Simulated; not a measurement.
Breaking the S1–O2 bond in SO (multiplicity 3 held). Energies count from the point at 1.490 Å.


Restricted levels (R-, RO-) in cc, def2 and unpolarised 6-31G sets keep to the state of the molecule at rest. U- levels take the lowest unrestricted solution at each point, which mixes spins at long bonds. Curves can end on different states.

Cores are frozen in the correlated methods.

Run with an electronic-structure code (Gaussian orbitals).

Energies in kcal/mol.

```json
[
 {"R (Å)": "1.192", "RO-HF/cc-pV(T+d)Z": "82.5", "U-HF/cc-pV(T+d)Z": "87.0", "U-MP2/cc-pV(T+d)Z": "105.6", "U-CCSD(T)/cc-pV(T+d)Z": "106.0"},
 {"R (Å)": "1.341", "RO-HF/cc-pV(T+d)Z": "6.6", "U-HF/cc-pV(T+d)Z": "8.9", "U-MP2/cc-pV(T+d)Z": "18.6", "U-CCSD(T)/cc-pV(T+d)Z": "18.7"},
 {"R (Å)": "1.490", "RO-HF/cc-pV(T+d)Z": "0.0", "U-HF/cc-pV(T+d)Z": "0.0", "U-MP2/cc-pV(T+d)Z": "0.0", "U-CCSD(T)/cc-pV(T+d)Z": "0.0"},
 {"R (Å)": "1.639", "RO-HF/cc-pV(T+d)Z": "22.4", "U-HF/cc-pV(T+d)Z": "17.9", "U-MP2/cc-pV(T+d)Z": "26.6", "U-CCSD(T)/cc-pV(T+d)Z": "10.5"},
 {"R (Å)": "1.788", "RO-HF/cc-pV(T+d)Z": "54.4", "U-HF/cc-pV(T+d)Z": "36.8", "U-MP2/cc-pV(T+d)Z": "57.2", "U-CCSD(T)/cc-pV(T+d)Z": "31.7"},
 {"R (Å)": "2.011", "RO-HF/cc-pV(T+d)Z": "109.1", "U-HF/cc-pV(T+d)Z": "58.3", "U-MP2/cc-pV(T+d)Z": "104.6", "U-CCSD(T)/cc-pV(T+d)Z": "66.9"},
 {"R (Å)": "2.235", "RO-HF/cc-pV(T+d)Z": "157.9", "U-HF/cc-pV(T+d)Z": "64.0", "U-MP2/cc-pV(T+d)Z": "127.7", "U-CCSD(T)/cc-pV(T+d)Z": "97.7"},
 {"R (Å)": "2.607", "RO-HF/cc-pV(T+d)Z": "222.8", "U-HF/cc-pV(T+d)Z": "65.0", "U-MP2/cc-pV(T+d)Z": "137.7", "U-CCSD(T)/cc-pV(T+d)Z": "120.8"},
 {"R (Å)": "2.980", "RO-HF/cc-pV(T+d)Z": "269.0", "U-HF/cc-pV(T+d)Z": "64.8", "U-MP2/cc-pV(T+d)Z": "140.0", "U-CCSD(T)/cc-pV(T+d)Z": "124.9"},
 {"R (Å)": "3.427", "RO-HF/cc-pV(T+d)Z": "306.6", "U-HF/cc-pV(T+d)Z": "64.5", "U-MP2/cc-pV(T+d)Z": "140.6", "U-CCSD(T)/cc-pV(T+d)Z": "125.6"},
 {"R (Å)": "4.023", "RO-HF/cc-pV(T+d)Z": "337.9", "U-HF/cc-pV(T+d)Z": "64.5", "U-MP2/cc-pV(T+d)Z": "140.9", "U-CCSD(T)/cc-pV(T+d)Z": "125.8"},
 {"R (Å)": "4.768", "RO-HF/cc-pV(T+d)Z": "360.0", "U-HF/cc-pV(T+d)Z": "64.6", "U-MP2/cc-pV(T+d)Z": "141.1", "U-CCSD(T)/cc-pV(T+d)Z": "126.0"},
 {"R (Å)": "5.960", "RO-HF/cc-pV(T+d)Z": "377.9", "U-HF/cc-pV(T+d)Z": "64.7", "U-MP2/cc-pV(T+d)Z": "141.2", "U-CCSD(T)/cc-pV(T+d)Z": "126.1"}
]
```

Doubts at one or more of the structures used: a restricted determinant that unrestricted orbitals would lower (RO-HF/cc-pV(T+d)Z); a spin-contaminated determinant (U-HF/cc-pV(T+d)Z, U-MP2/cc-pV(T+d)Z, U-CCSD(T)/cc-pV(T+d)Z); T1 above 0.05 (U-CCSD(T)/cc-pV(T+d)Z); the program's own flag: large difference (U-CCSD(T)/cc-pV(T+d)Z).

The program is a quantum-chemistry and plane-wave code.
